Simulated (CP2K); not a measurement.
**AM1 run of C3H8O2 (dimethoxymethane)**

Aim: the energy change on altering one bond length of C3H8O2 (dimethoxymethane) at AM1, from 2 runs. 

Program for the calculation: CP2K 2026.2.

4 further runs of the same task are left out: 3 that didn't finish, 1 set aside as unsound or not needed.

## 1. Starting point

C3H8O2: 13 atoms, total charge 0, spin state singlet. As SMILES, `COCOC`. The coordinates come from a PBE0-D4/def2-TZVP relaxation. This is one conformer, not always the lowest.

Bond lengths: C1–O2 1.409 Å, O2–C3 1.392 Å, C3–O4 1.392 Å, O4–C5 1.409 Å, C1–H6 1.090 Å, C1–H7 1.098 Å, C1–H8 1.095 Å, C3–H9 1.098 Å, C3–H10 1.098 Å, C5–H11 1.090 Å, C5–H12 1.098 Å, C5–H13 1.095 Å. Some angles: C1–O2–C3 113.2°, O2–C3–O4 113.9°, C3–O4–C5 113.2°, O2–C1–H6 107.2°, O2–C1–H7 110.9°, O2–C1–H8 111.8°, O2–C3–H9 110.9°, O2–C3–H10 105.4°, O4–C3–H9 105.4°, O4–C3–H10 110.9°.

## 2. The energy at AM1

Input file qs.inp:

```
&GLOBAL
 PROJECT_NAME qs
 RUN_TYPE ENERGY
 PRINT_LEVEL MEDIUM
&END

&FORCE_EVAL
 METHOD Quickstep
 &DFT
  &QS
   METHOD AM1
   EPS_DEFAULT 1.0E-10
   &SE
    &COULOMB
     CUTOFF [angstrom] 50
     RC_RANGE [angstrom] 0
    &END
    &EXCHANGE
     CUTOFF [angstrom] 50
     RC_RANGE [angstrom] 0
    &END
   &END
  &END
  &POISSON
   PERIODIC NONE
   POISSON_SOLVER ANALYTIC
  &END
  &SCF
   SCF_GUESS ATOMIC
   EPS_SCF 1.0E-07
   MAX_SCF 30
   &OT
    MINIMIZER DIIS
    PRECONDITIONER FULL_ALL
   &END
   &OUTER_SCF
    EPS_SCF 1.0E-07
    MAX_SCF 8
   &END
  &END
  &PRINT
   &MOMENTS
    PERIODIC F
    REFERENCE COM
    MAX_MOMENT 1
   &END
   &MO_CUBES
    NLUMO 3
    NHOMO -1
    WRITE_CUBE F
   &END
   &HIRSHFELD OFF
   &END
  &END
 &END
 &SUBSYS
  &CELL
   ABC 15.6 15.7 16.5
   PERIODIC NONE
  &END
  &COORD
   C     -1.024400    -0.789300     1.349800
   O      0.262200    -0.255300     1.139700
   C      0.811400    -0.614800    -0.087400
   O      0.154100    -0.062300    -1.182600
   C      0.296400     1.336700    -1.267600
   H     -1.339600    -0.485400     2.347600
   H     -1.007500    -1.886200     1.298200
   H     -1.743500    -0.416400     0.613700
   H      0.761800    -1.701400    -0.234500
   H      1.856200    -0.280600    -0.049300
   H     -0.214200     1.657300    -2.175200
   H      1.355300     1.620400    -1.333200
   H     -0.147600     1.842600    -0.404500
  &END
  &TOPOLOGY
   &CENTER_COORDINATES
   &END
  &END
 &END
&END
```

Started as:

```console
$ OMP_NUM_THREADS=1 cp2k.psmp -i qs.inp -o qs.out
```

The program printed:

```text
CP2K| version string:                                       CP2K version 2026.2
[...]
 GLOBAL| Method name                                                        CP2K
[...]
 GLOBAL| Run type                                                         ENERGY
[...]
                             - Atoms:                                         13
[...]
                             - Spherical basis functions:                     28
[...]
 Number of electrons:                                                         32
[...]
     1 OT DIIS     0.15E+00    0.0     0.40416915       -34.3225677435 -3.43E+01
[...]
    29 OT DIIS     0.15E+00    0.0     0.00000005       -41.7311179100  1.15E-12
  *** SCF run converged in    29 steps ***
  Core-core repulsion energy [eV]:                           2745.45173036877395
  Core Hamiltonian energy [eV]:                             -1813.85443573415273
  Two-electron integral energy [eV]:                        -4134.31752569281616
  Electronic energy [eV]:                                   -3881.01319858056058
  Total energy [eV]:                                        -1135.56146821178686
  Atomic reference energy [eV]:                              1131.28960755912522
  Heat of formation [kcal/mol]:                               -98.51145471695443
[...]
 SE_DIPOLE| Moment [Debye]          0.01881628      -0.01421241      -0.00218210
 SE_DIPOLE| Derivative [a.u.]       0.00000000       0.00000000       0.00000000
 *** WARNING in qs_scf_post_se.F:140 :: Printing of MO cube files not ***
 *** implemented for Semi-Empirical method.                           ***
 ENERGY| Total FORCE_EVAL ( QS ) energy [hartree]            -41.731117909984036
[...]
```

It took 1.4 s on 1 thread of Arm Neoverse N1, shared host; peak memory 0.24 GiB.

## 3. The distorted shape

Input file job.inp:

```
&FORCE_EVAL
   METHOD QS
   &DFT
      CHARGE 0
      MULTIPLICITY 1
      &QS
         METHOD AM1
         EPS_DEFAULT 1.0E-10
         &SE
            &COULOMB
               CUTOFF [angstrom] 50
               RC_RANGE [angstrom] 0
            &END COULOMB
            &EXCHANGE
               CUTOFF [angstrom] 50
               RC_RANGE [angstrom] 0
            &END EXCHANGE
         &END SE
      &END QS
      &POISSON
         PERIODIC NONE
         POISSON_SOLVER ANALYTIC
      &END POISSON
      &SCF
         SCF_GUESS ATOMIC
         EPS_SCF 1.0E-07
         MAX_SCF 30
         &OT ON
            MINIMIZER DIIS
            PRECONDITIONER FULL_ALL
         &END OT
         &OUTER_SCF
            EPS_SCF 1.0E-07
            MAX_SCF 8
         &END OUTER_SCF
      &END SCF
      # extra output
      &PRINT
         &MOMENTS
            PERIODIC F
            REFERENCE COM
            MAX_MOMENT 1
         &END MOMENTS
         &MO_CUBES
            NLUMO 3
            NHOMO -1
            WRITE_CUBE F
         &END MO_CUBES
         &HIRSHFELD OFF
         &END HIRSHFELD
      &END PRINT
   &END DFT
   # atoms, cell and kinds
   &SUBSYS
      # vacuum box
      &CELL
         ABC [angstrom] 16.9 15.7 16.5
         PERIODIC NONE
      &END CELL
      &COORD
         C     -2.278119    -1.190327     1.304081
         O     -0.991519    -0.656327     1.093981
         C     -0.442319    -1.015827    -0.133119
         O     -1.099619    -0.463327    -1.228319
         C     -0.957319     0.935673    -1.313319
         H     -2.593319    -0.886427     2.301881
         H     -2.261219    -2.287227     1.252481
         H     -2.997219    -0.817427     0.567981
         H     -0.491919    -2.102427    -0.280219
         H      1.856200    -0.280600    -0.049300
         H     -1.467919     1.256273    -2.220919
         H      0.101581     1.219373    -1.378919
         H     -1.401319     1.441573    -0.450219
      &END COORD
      &TOPOLOGY
         &CENTER_COORDINATES
         &END CENTER_COORDINATES
      &END TOPOLOGY
   &END SUBSYS
&END FORCE_EVAL
&GLOBAL
   PROJECT_NAME job
   RUN_TYPE ENERGY
   PRINT_LEVEL MEDIUM
&END GLOBAL
```

Started as:

```console
$ OMP_NUM_THREADS=1 cp2k.psmp -i job.inp > job.out 2>&1
```

The program printed:

```text
CP2K| version string:                                       CP2K version 2026.2
[...]
 GLOBAL| Method name                                                        CP2K
[...]
 GLOBAL| Run type                                                         ENERGY
[...]
                             - Atoms:                                         13
[...]
                             - Spherical basis functions:                     28
[...]
 Number of electrons:                                                         32
[...]
     1 OT DIIS     0.15E+00    0.0     0.38148470       -34.3933936901 -3.44E+01
[...]
    13 OT DIIS     0.15E+00    0.0     0.00000002       -41.5232546917 -1.75E-12
  *** SCF run converged in    13 steps ***
  Core-core repulsion energy [eV]:                           2687.48705462873613
  Core Hamiltonian energy [eV]:                             -1805.45929163664186
  Two-electron integral energy [eV]:                        -4023.86597076212638
  Electronic energy [eV]:                                   -3817.39227701770460
  Total energy [eV]:                                        -1129.90522238896892
  Atomic reference energy [eV]:                              1131.28960755912522
  Heat of formation [kcal/mol]:                                31.92468296354743
[...]
 SE_DIPOLE| Moment [Debye]          0.31297292      -0.05953908       0.17013181
 SE_DIPOLE| Derivative [a.u.]       0.00000000       0.00000000       0.00000000
 *** WARNING in qs_scf_post_se.F:140 :: Printing of MO cube files not ***
 *** implemented for Semi-Empirical method.                           ***
 ENERGY| Total FORCE_EVAL ( QS ) energy [hartree]            -41.523254691684130
[...]
```

Run time: 0.86 s. Hardware: 1 thread of Arm Neoverse N1, shared host; peak memory 0.24 GiB.

## 4. Summary of results

Level: AM1.

| quantity | value |
| --- | --- |
| first shape: total energy | -41.73112 Eh |
| first shape: dipole moment | 0.02 D |
| first shape: heat of formation | -98.5 kcal/mol |
| distorted shape: total energy | -41.52325 Eh |
| distorted shape: dipole moment | 0.36 D |
| distorted shape: heat of formation | 31.9 kcal/mol |
| energy change with the C3–H10 bond stretched from 1.098 to 2.415 Å | 5.656 eV |

**Reading.** One bond (distorted shape) is far stretched, which a spin-restricted single reference describes badly. With the C3–H10 bond stretched from 1.098 to 2.415 Å the energy rises by 5.66 eV (130 kcal/mol). The first shape isn't relaxed at this level, so the change isn't measured from a minimum. A restricted reference can't describe the breaking bond well at this length.
